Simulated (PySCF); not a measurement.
Structure problem from calculated spectra and properties.

Formula: C4H11N.

- Dipole: 1.29 D [PBE0/pcSseg-2]
- 1H NMR: chemical shifts (computed TMS as zero) by class: 2.54 (2 H), 1.31 (1 H), 0.98 (6 H), 0.38 (2 H) ppm [GIAO PBE0/pcSseg-2]
- Rotational structure: rotational constants A, B, C: 7.541, 3.476, 2.659 GHz [PBE0-D3(BJ)/def2-TZVP]
- 13C NMR: chemical shifts (computed TMS as zero) by class: 56.1 (1 C), 36.3 (1 C), 22.9 (2 C) ppm [GIAO PBE0/pcSseg-2]
- NMR, other nuclei: isotropic shieldings of nuclei other than C and H, by class: 228 (1 N) ppm [GIAO PBE0/pcSseg-2]

Electronic properties: PySCF, gas phase, density fitting. Levels stand in brackets. Isolated species at its PBE0-D3(BJ)/def2-TZVP geometry (one conformer only). Each NMR value is the plain mean over a class of atoms that symmetry, rotation or inversion makes alike.

Question: What is the compound? Reason from the data.

Answer: Numbering: `[CH3:1][CH:2]([CH3:3])[CH2:4][NH2:5]`. Its formula, C4H11N, gives 0 degrees of unsaturation, so no ring and no π bond. 4 carbons fall into 3 classes; from least to most shielded: sp3 carbon bound to nitrogen [C4] (56.1 ppm), sp3 CH carbon [C2] (36.3 ppm), methyl carbon [C1/C3] (22.9 ppm, 2 C). Hydrogen classes from least to most shielded: 2 H on an sp3 carbon bound to nitrogen, C4 (2.54 ppm, a mean of values up to 1.1 ppm apart in this geometry), 1 H on an sp3 CH carbon, C2 (1.31 ppm), 6 H on 2 methyl carbons, C1/C3 (0.98 ppm, a mean of values up to 2.0 ppm apart in this geometry), 2 H on a primary amine nitrogen, N5 (0.38 ppm, a mean of values up to 0.7 ppm apart in this geometry). The other shieldings belong to: 228 ppm, primary amine nitrogen [N5]. The optimised geometry has point group C1 and is an asymmetric top. Structure: `CC(C)CN` (isobutylamine). Computed isomers that give other values at the same levels: `CC[C@@H](C)N` (13C chemical shifts (computed TMS as zero) by class: 51.1 (1 C), 33.4 (1 C), 26.8 (1 C), 6.2 (1 C) ppm); `CCN(C)C` (rotational constant A: 8.173 GHz; this holds for the one conformer computed); `CCCNC` (rotational constant A: 18.816 GHz; this holds for the one conformer computed). The assignments are read from this structure; whether some other isomer fits the data as well wasn't checked.

Shape of the structure used: `[CH3:1][CH:2]([CH3:3])[CH2:4][NH2:5]`: C1–C2–C4–N5 62°, H–N5–C4–C2 68°, H–N5–C4–C2 -174°.

Wall time of the runs with 16 atoms in the input: PBE0/pcSseg-2 NMR shielding (2 runs), 47 to 57 s each; PBE0-D3(BJ)/def2-TZVP geometry optimisation (3 runs), 1.7 to 3 min each. They ran on one thread of Arm Neoverse V1. The times give a sense of scale, and aren't a controlled comparison. The hosts were shared with other jobs, which can slow a run.
